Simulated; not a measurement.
Input (CCSD(T)/6-31G):

Input:
```yaml
crystal:
  periodic: [false, false, false]
  atoms:
    - {symbol: Li, position_ang: [-0.00000000, -0.00000000, -1.52942300]}
    - {symbol: F, position_ang: [0.00000000, 0.00000000, 0.50980767]}
basis:
  gaussian:
    orbitals: 6-31G
total_charge: 1
magnetization: {spin_polarized: true, initial_magnetization: 1}
correlation: {method: ccsd_t, electrons: outside_noble_gas}
```

Output:

```
Functional definition: HF
integrals: 0.00 GiB planned
203 factors; integrals over basis functions are off by at most 2.8e-4 eV
mean field: 0.04 GiB planned
mean field evaluation 1: about -2898.7538 eV, gradient 2.7e1 eV
mean field evaluation 2: about -2898.7724 eV, gradient 2.6e1 eV
mean field evaluation 4: about -2900.9156 eV, gradient 3.6e-1 eV
mean field evaluation 8: about -2900.9156 eV, gradient 1.2e-3 eV
mean field evaluation 16: about -2900.9144 eV, gradient 3.7e-1 eV
mean field evaluation 32: about -2900.4747 eV, gradient 1.5e-6 eV
mean field evaluation 64: about -2900.4748 eV, gradient 1.0e-3 eV
mean field evaluation 96: about -2900.9156 eV, gradient 4.3e-3 eV
mean field -2900.91558076 eV, -106.6066812817 hartree, gradient 1.6e-6 eV, S^2 0.751478; 9 other end points of the search recorded, 0 dependent functions left out
determinant -2900.91558076 eV, -106.6066812817 hartree, with singles and doubles -2903.27059046 eV, -106.6932262920 hartree
determinant -2900.47466335 eV, -106.5904778657 hartree, with singles and doubles -2902.82485773 eV, -106.6768459163 hartree
determinant -2900.91558076 eV, -106.6066812817 hartree, with singles and doubles -2903.29788438 eV, -106.6942293249 hartree
determinant -2900.47466335 eV, -106.5904778657 hartree, with singles and doubles -2902.83349788 eV, -106.6771634358 hartree
2 core orbitals not correlated
reference -2900.91558076 eV, -106.6066812817 hartree; 4, 3 occupied and 12, 13 virtual orbitals, 203 factors
second order -2.21661779 eV of doubles, -0.00000000 eV of singles
coupled cluster: 0.04 GiB planned
cycle   1  -2.38230251 eV  change    1.1e-6 eV  update   2.7e-6
perturbative correction -0.01617631 eV, -0.0005944684 hartree
Total energy: -2903.31405957 eV, -106.6948237524 hartree
```
